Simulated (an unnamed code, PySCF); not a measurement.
System: methanedithione, CS$_{2}$, net charge 0, singlet state. 
Geometry from a B3LYP-D3(BJ)/def2-TZVP (unnamed code) optimisation:
SMILES: [S+]#C[S-]
```xyz
3

S      0.0000     0.0000    -1.5527
C      0.0000     0.0000     0.0000
S      0.0000     0.0000     1.5527
```
Charge 0, spin multiplicity 1.

Wanted: atomisation energy (electronic, to ground-state atoms), in eV. Correlated levels leave the core frozen unless marked. Open shells are spin-unrestricted. Spin-orbit coupling is left out. Non-relativistic. The coupled-cluster limit lacks core correlation, which all-electron functionals hold. CBS(X,Y): correlation extrapolated as X^-3; Hartree-Fock from the larger set.

| level | program | atomisation energy (eV) | minus last row |
|---|---|---|---|
| HF/6-31G | unnamed code | 4.55 | -7.51 |
| HF/aug-cc-pV(T+d)Z | unnamed code | 7.09 | -4.97 |
| HF/cc-pV(T+d)Z | unnamed code | 7.11 | -4.95 |
| HF/def2-TZVPD | PySCF | 7.12 | -4.94 |
| revPBE-D4/def2-TZVPD | unnamed code + dftd4 | 12.71 | 0.65 |
| BP86-D3(BJ)/def2-TZVPD | PySCF + dftd3 | 13.07 | 1.01 |
| TPSS-D3(BJ)/def2-TZVPD | PySCF + dftd3 | 12.49 | 0.43 |
| TPSS-D4/def2-TZVPD | PySCF + dftd4 | 12.50 | 0.44 |
| r2SCAN-D4/def2-TZVPD | unnamed code + dftd4 | 12.54 | 0.48 |
| PBE0/def2-TZVP | unnamed code | 12.33 | 0.27 |
| PBE0/def2-QZVPP | unnamed code | 12.31 | 0.25 |
| BHLYP/def2-TZVPD | unnamed code | 11.04 | -1.02 |
| HSE06-D4/def2-TZVPD | unnamed code + dftd4 | 12.42 | 0.36 |
| LC-wPBE/def2-TZVPD | unnamed code | 11.63 | -0.43 |
| wB97X-V/def2-TZVPD | unnamed code | 12.03 | -0.03 |
| B2GP-PLYP/def2-TZVPD | unnamed code | 12.01 | -0.05 |
| MP2/cc-pV(T+d)Z | unnamed code | 12.39 | 0.33 |
| MP2/cc-pwCVTZ | unnamed code | 12.44 | 0.38 |
| SCS-MP2/6-31G | unnamed code | 8.60 | -3.46 |
| CCSD/cc-pwCVTZ | unnamed code | 10.95 | -1.11 |
| CCSD(T)/CBS(cc-pV(T+d)Z,cc-pV(Q+d)Z) | unnamed code | 12.06 | 0.00 |
